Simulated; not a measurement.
Molecule: C2H3S, net charge -1, singlet state. It need not be the lowest isomer of its formula. Whether it binds its extra electron was not tested at this geometry. 
Geometry from a B3LYP-D3(BJ)/def2-TZVP optimisation:
```
C
H 1 1.0914
H 1 1.0966 2 111.65
C 1 1.4800 2 117.86 3 -150.29
H 4 1.1059 1 106.27 2 159.76
S 1 1.8381 2 112.05 3 128.50
```
Charge -1, spin multiplicity 1.

Parts of the frozen-core correlation energy in cc-pV(T+d)Z (hartree). Frozen orbitals: 7; correlated occupied orbitals by spin: 9 and 9; virtual: 125 and 125. Spin-orbit coupling is left out. No relativistic terms.

```
term                            value
-------------------------  ----------
reference (HF)             -474.95716
MP2 opposite-spin            -0.39568
MP2 same-spin                       ?
CCSD correlation                    ?
(T)                                 ?
T1 diagnostic                   0.014
largest doubles amplitude       0.025
```

### Question
What belongs in the gaps?

### Answer

- MP2 same-spin, value: -0.12574
- CCSD correlation, value: -0.54824
- (T), value: -0.02829
